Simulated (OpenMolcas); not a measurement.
# A workflow on triplet BH2F, part 2 of 2

OpenMolcas 26.06. The steps go on from the part before.

## Step 5: A single-point energy at SC-NEVPT2(2,2)/STO-3G (run 4)

File input.xyz:

```xyz
4

B      0.029990     0.049200     0.000600
H      1.198420    -0.033970     0.015630
H     -0.578270     1.050180    -0.019450
F     -0.650140    -1.065400     0.003230
```

File step4.inp:

```
* BFH2 NEVPT2

&GATEWAY
 BasLib
 $CurrDir
 Coord
 input.xyz
 Basis
 STO-3G
 Group
 NoSym

&SEWARD

&RASSCF
 FileOrb
 $CurrDir/step2.RasOrb
 Spin
 3
 Nactel
 2 0 0
 Inactive
 7
 Ras2
 2
 OrbListing
 Nothing
 OrbAppear
 Compact

&CASPT2
 SC-NEVPT2
 Frozen
 2
```

The basis set STO-3G is read from a file made from the Basis Set Exchange's data (not shown).

Run with:

```
export MOLCAS_MEM=1860
pymolcas step4.inp > step4.log
```

The program printed:

```text
--- Start Module: gateway ---

                                              &GATEWAY

                       available to each process: 1.9 GB of memory, 1 thread

 Basis Set     1 Label: B.STO-3G
 Basis set is read from library:.
 basistype.tbl is not found

 Basis Set     2 Label: H.STO-3G
 Basis set is read from library:.
 basistype.tbl is not found

 Basis Set     3 Label: F.STO-3G
 Basis set is read from library:.
 basistype.tbl is not found

++    Symmetry information:
      ---------------------

                    Character Table for C1

                             E
                    a        1  x, y, xy, Rz, z, xz, Ry, yz, Rx, I
--

++    Basis set information:
      ----------------------

      Basis set label: B.STO-3G.........

      Electronic valence basis set:
      ------------------
      Associated Effective Charge   5.000000 au
      Associated Actual Charge      5.000000 au
      Nuclear Model: Point charge

      Shell  nPrim  nBasis  Cartesian Spherical Contaminant
         s       6       2        X
         p       3       1        X

      Basis set label: H.STO-3G.........

      Electronic valence basis set:
      ------------------
      Associated Effective Charge   1.000000 au
      Associated Actual Charge      1.000000 au
      Nuclear Model: Point charge

      Shell  nPrim  nBasis  Cartesian Spherical Contaminant
         s       3       1        X

      Basis set label: F.STO-3G.........

      Electronic valence basis set:
      ------------------
      Associated Effective Charge   9.000000 au
      Associated Actual Charge      9.000000 au
      Nuclear Model: Point charge

      Shell  nPrim  nBasis  Cartesian Spherical Contaminant
         s       6       2        X
         p       3       1        X
--

++    Molecular structure info:
      -------------------------

                    ************************************************
                    **** Cartesian Coordinates / bohr, angstrom ****
                    ************************************************

     Center  Label                x              y              z                     x              y              z
        1      B1               0.056673       0.092975       0.001134              0.029990       0.049200       0.000600
        2      H2               2.264686      -0.064194       0.029536              1.198420      -0.033970       0.015630
        3      H3              -1.092772       1.984553      -0.036755             -0.578270       1.050180      -0.019450
        4      F4              -1.228587      -2.013314       0.006104             -0.650140      -1.065400       0.003230

                    ***************************************
                    *    InterNuclear Distances / bohr    *
                    ***************************************

               1 B1            2 H2            3 H3            4 F4
    1 B1       0.000000
    2 H2       2.213782        0.000000
    3 H3       2.213758        3.933736        0.000000
    4 F4       2.467462        4.000321        4.000403        0.000000

                    *******************************************
                    *    InterNuclear Distances / angstrom    *
                    *******************************************

               1 B1            2 H2            3 H3            4 F4
    1 B1       0.000000
    2 H2       1.171483        0.000000
    3 H3       1.171471        2.081643        0.000000
    4 F4       1.305725        2.116879        2.116922        0.000000

                    **************************************
                    *    Valence Bond Angles / degree    *
                    **************************************
                          Atom centers                 Phi
                      2 H2       1 B1       3 H3       125.36
                      2 H2       1 B1       4 F4       117.32
                      3 H3       1 B1       4 F4       117.32
--

            Nuclear Potential Energy             27.50834816 au

--- Stop Module: gateway /rc=_RC_ALL_IS_WELL_ ---

--- Start Module: seward ---

                                              &SEWARD

                       available to each process: 1.9 GB of memory, 1 thread

               SEWARD will generate:
                  Multipole Moment integrals up to order  2
                  Kinetic Energy integrals
                  Nuclear Attraction integrals (point charge)
                  One-Electron Hamiltonian integrals
                  Velocity integrals
                  Orbital angular momentum around ( -0.6725  -1.1020   0.0038 )
                  Velocity quadrupole around ( -0.6725  -1.1020   0.0038 )
                  Two-Electron Repulsion integrals

                   Integrals are discarded if absolute value <: 1.00E-14
                   Integral cutoff threshold is set to       <: 1.00E-16

            Nuclear Potential Energy             27.50834816 au

      Basis set specifications :
      Symmetry species         a
      Basis functions           12

--- Stop Module: seward /rc=_RC_ALL_IS_WELL_ ---

--- Start Module: rasscf ---

                                              &RASSCF

                       available to each process: 1.9 GB of memory, 1 thread

      Header of the ONEINT file:
      --------------------------

      OrdInt status: non-squared

      Cartesian coordinates in angstrom:
      -----------------------------------------------------
      No.  Label        X            Y            Z
      -----------------------------------------------------
       1   B1         0.02999000   0.04920000   0.00060000
       2   H2         1.19842000  -0.03397000   0.01563000
       3   H3        -0.57827000   1.05018000  -0.01945000
       4   F4        -0.65014000  -1.06540000   0.00323000
      -----------------------------------------------------
      Nuclear repulsion energy =   27.50834816

++    Wave function specifications:
      -----------------------------

      Number of closed shell electrons          14
      Number of electrons in active shells       2
      Max number of holes in RAS1 space          0
      Max nr of electrons in RAS3 space          0
      Number of inactive orbitals                7
      Number of active orbitals                  2
      Number of secondary orbitals               3
      Spin quantum number                      1.0
      State symmetry                             1
--

++    Orbital specifications:
      -----------------------

      Symmetry species                           1
                                                 a
      Frozen orbitals                            0
      Inactive orbitals                          7
      Active orbitals                            2
      RAS1 orbitals                              0
      RAS2 orbitals                              2
      RAS3 orbitals                              0
      Secondary orbitals                         3
      Deleted orbitals                           0
      Number of basis functions                 12
--

++    CI expansion specifications:
      ----------------------------

      Number of CSFs                             1
      Number of determinants                     1
      Number of root(s) required                 1
      Root chosen for geometry opt.              1
      CI root used                               1

      highest root included in the CI            1
      max. size of the explicit Hamiltonian      1
--

++    Optimization specifications:
      ----------------------------

      RASSCF algorithm: Conventional
      Maximum number of macro iterations       200
      Maximum number of SX iterations          100
      Threshold for RASSCF energy            1.000E-08
      Threshold for max MO rotation          1.000E-01
      Threshold for max BLB element          1.000E-04
      Level shift parameter                  5.000E-01
      Make Quasi-Newton update
--

      The MO-coefficients are taken from the file:
      step2.RasOrb
      Title: RASSCF average (pseudo-natural) orbitals

      Total molecular charge    0.00

      ************************************************************************************************************************
      *                                            Wave function control section                                             *
      ************************************************************************************************************************

                                         RASSCF iterations: Energy and convergence statistics
                                         ----------------------------------------------------

          iter iter root      energy       change     param      element    value   shift minimum  type update hh:mm:ss
 Nr of preliminary CI iterations:   1
        1   1    3    1  -123.36561798    0.00E+00  -7.02E-06    5   8 1  5.02E-06   0.29   0.00    SX    NO    0:00:00
        2   1    3    1  -123.36561798   -9.70E-11  -6.60E-06    5   8 1  4.72E-06   0.29   0.00    SX    NO    0:00:00
        3   1    3    1  -123.36561798   -7.67E-11  -6.21E-06    5   8 1  4.44E-06   0.29   0.00    SX    NO    0:00:00
        4   1    3    1  -123.36561798   -6.56E-11   5.84E-06    5   8 1  4.18E-06   0.29   0.00    SX    NO    0:00:00
      Convergence after  4 iterations
        5   1    3    1  -123.36561798   -5.58E-11   5.84E-06    5   8 1  3.93E-06   0.29   0.00    SX    NO    0:00:00

      ************************************************************************************************************************
                                                      Wave function printout:
                       occupation of active orbitals, and spin coupling of open shells (u,d: Spin up or down)
      ************************************************************************************************************************

      Note: transformation to natural orbitals
      has been made, which may change the order of the CSFs.

      printout of CI-coefficients larger than  0.05 for root  1
      energy=    -123.365618
      conf/sym  11     Coeff  Weight
             1  uu   1.00000 1.00000

      Natural orbitals and occupation numbers for root  1
      sym 1:   1.000000   1.000000

      ************************************************************************************************************************
      *                                                    Final results                                                     *
      ************************************************************************************************************************

++    Final optimization conditions:
      ------------------------------

      Average CI energy                            -123.36561798
      RASSCF energy for state  1                   -123.36561798
      Super-CI energy                                -0.00000000
      RASSCF energy change                           -0.00000000
      Max change in MO coefficients               5.665E-06
      Max non-diagonal density matrix element     5.842E-06
      Maximum BLB matrix element                  3.929E-06
      (orbital pair   5,   8 in symmetry   1)
      Norm of electronic gradient            4.270E-06
--

      Final state energy(ies):
      ------------------------

::    RASSCF root number  1 Total energy:   -123.36561798
      Von Neumann Entropy (Root   1) =  1.00000

      Mulliken population analysis for root number:  1
      -----------------------------------------------

++    Molecular charges:
      ------------------

      Mulliken charges per centre
      ---------------------------

                B1      H2      H3      F4
      Total    5.1072  1.0329  1.0329  8.8270

      N-E     -0.1072 -0.0329 -0.0329  0.1730

      Total electronic charge=   16.000000

      Total            charge=   -0.000000
--

      Expectation values of various properties for root number:  1
      -----------------------------------------------------------

++    Molecular properties:
      ---------------------

      Charge (e):
                      =   -0.0000
      Dipole Moment (debye):
      Origin of the operator (angstrom)=   -0.3559   -0.5832    0.0020
                   X= -1.1220E+00               Y= -1.8388E+00               Z=  2.7943E-03           Total=  2.1541E+00
      Quadrupole Moment (debye*angstrom):
      Origin of the operator (angstrom)=   -0.3559   -0.5832    0.0020
                  XX= -1.0849E+01              XY= -7.4903E-01              XZ=  1.0758E-02              YY= -1.1620E+01
                  YZ= -5.7444E-03              ZZ= -1.1116E+01
      In traceless form (debye*angstrom)
                  XX=  5.1853E-01              XY= -1.1235E+00              XZ=  1.6137E-02              YY= -6.3736E-01
                  YZ= -8.6166E-03              ZZ=  1.1883E-01
--

      Mulliken spin population analysis for root number:  1
      ---------------------------------------------------

++    Molecular charges:
      ------------------

      Mulliken spin population per centre
      ---------------------------

                B1      H2      H3      F4
      Total    1.0057  0.0769  0.0769  0.8405

      Total electronic spin=    2.000000
--

      Average orbitals are written to the RASORB file
      Natural orbitals for root   1 are written to the RASORB.1 file
      Spin density orbitals for root   1 are written to the SPDORB.1 file

--- Stop Module: rasscf /rc=_RC_ALL_IS_WELL_ ---

--- Start Module: caspt2 ---

                                              &CASPT2

                       available to each process: 1.9 GB of memory, 1 thread

 ###############################################################################
 ###    WARNING: User changed nr of frozen orbitals.                         ###
 ###############################################################################

++    Wave function specifications:
      -----------------------------

      Number of closed shell electrons          10
      Number of electrons in active shells       2
      Max number of holes in RAS1 space          0
      Max number of electrons in RAS3 space      0
      Number of inactive orbitals                5
      Number of active orbitals                  2
      Number of secondary orbitals               3
      Spin quantum number                      1.0
      State symmetry                             1
      Number of CSFs                             1
      Number of CASSCF root(s) available         1
      NEVPT2 state passed to geometry opt.       1
      A file JOBMIX will be created
      This is a high spin open shell RHF reference function
--

++    Orbital specifications:
      -----------------------

      Symmetry species                           1
                                                 a
      Frozen orbitals                            2
      Inactive orbitals                          5
      Active orbitals                            2
      Secondary orbitals                         3
      Deleted orbitals                           0
      Number of basis functions                 12
--

++    NEVPT2 specifications:
      ----------------------

      Type of calculation                        SS-NEVPT2
      Internal contraction for energies          partially and strongly contracted
                                                 (PC-NEVPT2 and SC-NEVPT2)
      Denominator threshold for SC-NEVPT2        1.00E-09
      Fock operator                              state-specific
      0th-order Hamiltonian                      DYALL
      IPEA shift                                 0.00
      Real shift                                 0.00
      Imaginary shift                            0.00
      The input orbitals will be transformed to quasi-canonical
--

--------------------------------------------------------------------------------
 Estimated memory requirements:
  POLY3 :                   250042
  RHS:                      250476
  SIGMA :                   250480
  PRPCTL:                        0
 Available workspace:    232492007

++ NEVPT2 computation for group   1

********************************************************************************
 Multi-State initialization phase begins for group   1
--------------------------------------------------------------------------------
********************************************************************************
 Compute H0 matrices for state    1
--------------------------------------------------------------------------------
--------------------------------------------------------------------------------
 H0 matrices have been computed.

********************************************************************************
  NEVPT2 EQUATION SOLUTION
--------------------------------------------------------------------------------
 ###############################################################################
 ###    Location: AixRd                                                      ###
 ###    File: LUCIEX                                                         ###
 ###    Premature abort while reading buffer from disk                       ###
 ###    End of file reached                                                  ###
 ###############################################################################

--- Stop Module: caspt2 /rc=-6 ---

.########################.
.# Non-zero return code #.
.########################.

    Timing: Wall=1.37 User=1.05 System=0.31
```

Run time: 1.6 s. Hardware: 1 thread of Arm Neoverse V2, shared host; peak memory 0.37 GiB.

The program stopped with an error.

## Step 6: A single-point energy at MRCI(2,2)/STO-3G (run 5)

input.xyz is that of step 5.

File step5.inp:

```
&GATEWAY
 BasLib=$CurrDir
 Coord=input.xyz
 Basis=STO-3G
 Group=NoSym

&SEWARD

&RASSCF
 FileOrb=$CurrDir/step2.RasOrb
 Spin=3
 Nactel=2 0 0
 Inactive=7
 Ras2=2
 OrbListing=Nothing
 OrbAppear=Compact

&MOTRA
 LumOrb
 Frozen=2

&GUGA
 Electrons=12
 Spin=3
 Inactive=5
 Active=2
 CIAll=1

&MRCI
 SDCI
```

The basis set STO-3G is read from a file made from the Basis Set Exchange's data (not shown).

Run with:

```
export MOLCAS_MEM=1860
pymolcas step5.inp > step5.log
```

The program printed, shortened:

```text
--- Start Module: gateway ---
[...]
--- Stop Module: gateway /rc=_RC_ALL_IS_WELL_ ---
[...]
      Basis functions           12
[...]
      Number of active orbitals                  2
[...]
      Spin quantum number                      1.0
[...]
      Active orbitals                            2
[...]
      Number of CSFs                             1
[...]
      Number of root(s) required                 1
[...]
      Convergence after  4 iterations
[...]
      printout of CI-coefficients larger than  0.05 for root  1
      energy=    -123.365618
      conf/sym  11     Coeff  Weight
             1  uu   1.00000 1.00000
      Natural orbitals and occupation numbers for root  1
      sym 1:   1.000000   1.000000
      ************************************************************************************************************************
      *                                                    Final results                                                     *
[...]
::    RASSCF root number  1 Total energy:   -123.36561798
[...]
      Dipole Moment (debye):
      Origin of the operator (angstrom)=   -0.3559   -0.5832    0.0020
                   X= -1.1220E+00               Y= -1.8388E+00               Z=  2.7943E-03           Total=  2.1541E+00
      Quadrupole Moment (debye*angstrom):
[...]
      *** WARNING: Default frozen orbitals is overwritten by user input.
      *** Default values:   2
[...]
--- Start Module: guga ---
[...]
--- Stop Module: guga /rc=_RC_ALL_IS_WELL_ ---
--- Start Module: mrci ---
[...]
       (But an ACPF correction will be computed)
       USE THE DEFAULT ACPF G-VALUE GFAC=  0.16666666666666666
[...]
                      CI ENERGY:  -123.43644642
[...]
                ACPF CORRECTION:    -0.00498985
[...]
      Total electronic charge=   16.000000
      Total            charge=   -0.000000
[...]
     ACPF CORRECTION:     -0.00498985
[...]
  CI State   1     Total energy:   -123.43644642     QDav:     -0.00607340     QACPF:     -0.00498985
[...]
--- Stop Module: mrci /rc=_RC_ALL_IS_WELL_ ---
[...]
```

Wall time 1.7 s (1 thread of Arm Neoverse V2, shared host); peak memory 0.37 GiB.

## Step 7: Outcome

This closing draws on all 2 parts.

| quantity | value |
| --- | --- |
| run 1, UHF/STO-3G: total energy | -123.36772 Eh |
| run 1, UHF/STO-3G: dipole moment | 2.14 D |
| run 1, UHF/STO-3G: HOMO energy (highest over α and β) | -4.33 eV |
| run 1, UHF/STO-3G: LUMO energy (lowest over α and β) | 1.74 eV |
| run 1, UHF/STO-3G: ⟨S²⟩ | 2.004 |
| run 2, CASSCF(2,2)/STO-3G: total energy | -123.36562 Eh |
| run 2, CASSCF(2,2)/STO-3G: dipole moment (CASSCF density) | 2.15 D |
| run 3, CASPT2(2,2)/STO-3G: total energy | -123.41186 Eh |
| run 3, CASPT2(2,2)/STO-3G: dipole moment (CASSCF density) | 2.15 D |
| run 5, MRCI(2,2)/STO-3G: total energy | -123.43645 Eh |
| run 5, MRCI(2,2)/STO-3G: dipole moment (CASSCF density) | 2.15 D |
| run 4, SC-NEVPT2(2,2)/STO-3G | no result (crashed) |

What this shows: Mulliken charges (run 2, CASSCF(2,2)/STO-3G) run from -0.11 on B1 to +0.17 on F4; they depend strongly on the basis. Mulliken charges (run 5, MRCI(2,2)/STO-3G) of the CASSCF density run from -0.11 on B1 to +0.17 on F4; they depend strongly on the basis. 1 of the 5 runs did not end normally.
